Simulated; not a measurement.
Basis-set extrapolation for C3H7NO (`COCC=N`) (PBE0-D4/def2-TZVP geometry, frozen core). Multiplicity 1, RHF reference.

```json
{"": "HF", "def2-TZVPP": "-247.048813", "def2-QZVPP": "-247.060463"}
{"": "MP2 correlation", "def2-TZVPP": "-0.944047", "def2-QZVPP": "-1.009387"}
{"": "CCSD(T) correlation", "def2-TZVPP": "-1.021293", "def2-QZVPP": "not run"}
```

Energies in hartree. Use E(X) = E(∞) + A·exp(−7.88·√X) for Hartree–Fock and E(X) = E(∞) + B·X^(−2.97) for correlation, with X = 3 and 4, and add CCSD(T) minus MP2 of the smaller set to the MP2 limit.

What is the CCSD(T) energy at the basis-set limit?

HF limit: -247.060463 + (-0.011650) × 0.13774 = -247.06207. MP2 limit: -1.009387 + (-0.065340) × 0.74074 = -1.05779. Higher-order term: -1.021293 − (-0.944047) = -0.07725. Total: -248.19711 hartree, 333.4 kJ/mol below CCSD(T)/def2-TZVPP.

Wall times of runs on this molecule (12 atoms): PBE0-D4/def2-TZVPP single point, 2.4 s; CCSD(T)/def2-TZVPP single point, 2.8 min. They ran on 4 threads of Arm Neoverse V1. The hosts were shared, and the program was a development build.
